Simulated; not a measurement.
Input file:

```yaml
crystal:
  periodic: [false, false, false]
  atoms:
    - { symbol: B, position_ang: [0.0, 0.0, 0.0] }
    - { symbol: "N", position_ang: [1.0346, 0.0, 1.4114] }
    - { symbol: H, position_ang: [0.1576, -0.2713, 1.9414] }
    - { symbol: H, position_ang: [1.9116, 0.2713, 1.9414] }
    - { symbol: H, position_ang: [1.3899, 0.0, -0.0116] }
    - { symbol: "N", position_ang: [-1.3423, 0.0, -0.775] }
    - { symbol: H, position_ang: [-2.0112, -0.8164, -0.6764] }
    - { symbol: H, position_ang: [-1.5914, 0.8164, -1.4036] }
basis:
  gaussian: { orbitals: "6-31G*" }
hamiltonian:
  xc: pbe
relax:
  f_tol: 0.15
  max_steps: 25
  restrain:
    - { distance: [1, 4], at: 2.26, k: 30.0 }
    - { distance: [0, 1], at: 1.55, k: 30.0 }
    - { distance: [0, 4], at: 1.19, k: 30.0 }
output:
  orbitals: {}
```

Command:

```bash
$ dft run input.yaml --threads 1 --pin off --max-ram 2048MiB --backend cpu --events-out ev --progress --plain --runs-dir out
```

Hardware: 1 thread of Intel(R) Xeon(R) Platinum 8259CL CPU @ 2.50GHz (Skylake/Cascade Lake), with other jobs on the host.

Problem. Roughly how long does this run take, and how much memory?

Solution. 15 s, with a peak of 0.12 GiB, for 9 ionic steps.
